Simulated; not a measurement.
Input file for the program: R-CCSD(T)/aug-cc-pV(T+d)Z on CH4 (SMILES C). Files ending in .json are basis or fitting sets from the Basis Set Exchange.

Input:
```yaml
crystal:
  periodic: [false, false, false]
  atoms:
    - {symbol: C, position_ang: [-0.00797226, -0.05672570, 0.16889335]}
    - {symbol: H, position_ang: [-0.85349760, 0.21771153, 0.79809041]}
    - {symbol: H, position_ang: [-0.21597898, 0.22549257, -0.86207773]}
    - {symbol: H, position_ang: [0.88816304, 0.45909676, 0.51155769]}
    - {symbol: H, position_ang: [0.15033183, -1.13339962, 0.22228686]}
basis:
  gaussian:
    orbitals: aug-cc-pV_T+d_Z.json
magnetization: {spin_polarized: false}
correlation: {method: ccsd_t, electrons: outside_noble_gas}
scf: {lower_state_search: off}
```

Output:

```
WARN dft: RAYON_NUM_THREADS=1 ignored (pool sized by the plan → 1); use --threads N
Functional definition: HF
these checks for a lower state are left out or cut short: stability, starts, cluster_reference, orbital_swaps, neighbouring_geometries, increment
integrals: 0.28 GiB planned
754 factors; integrals over basis functions are off by at most 1.0e-3 eV
mean field: 0.20 GiB planned
mean field evaluation 1: about -1092.8181 eV, gradient 2.5e1 eV
mean field evaluation 2: about -1092.8181 eV, gradient 2.5e1 eV
mean field evaluation 4: about -1094.2545 eV, gradient 1.5e0 eV
mean field evaluation 8: about -1094.2668 eV, gradient 2.2e-4 eV
mean field -1094.26683723 eV, -40.2135645476 hartree, gradient 3.4e-7 eV, S^2 0.000000; 0 other end points of the search recorded, 0 dependent functions left out
1 core orbitals not correlated
reference -1094.26683723 eV, -40.2135645476 hartree; 4, 4 occupied and 133, 133 virtual orbitals, 754 factors
second order -5.46590455 eV of doubles, -0.00000000 eV of singles
coupled cluster: 0.71 GiB planned
cycle   1  -5.84642849 eV  change   -3.8e-1 eV  update   4.3e-2
cycle   2  -5.99252503 eV  change   -1.5e-1 eV  update   1.2e-2
cycle   3  -6.00869143 eV  change   -1.6e-2 eV  update   3.7e-3
cycle   4  -6.00841496 eV  change    2.8e-4 eV  update   8.3e-4
cycle   5  -6.00843181 eV  change   -1.7e-5 eV  update   1.9e-4
cycle   6  -6.00845267 eV  change   -2.1e-5 eV  update   5.6e-5
cycle   7  -6.00845792 eV  change   -5.2e-6 eV  update   1.2e-5
cycle   8  -6.00846254 eV  change   -4.6e-6 eV  update   3.0e-6
perturbative correction -0.17839832 eV, -0.0065560174 hartree
Total energy: -1100.45369810 eV, -40.4409274909 hartree
Checks for a lower state left out: stability, starts, cluster_reference, orbital_swaps, neighbouring_geometries, increment
```

The calculation finished and met its thresholds.

Cost: roughly 6 core-seconds.
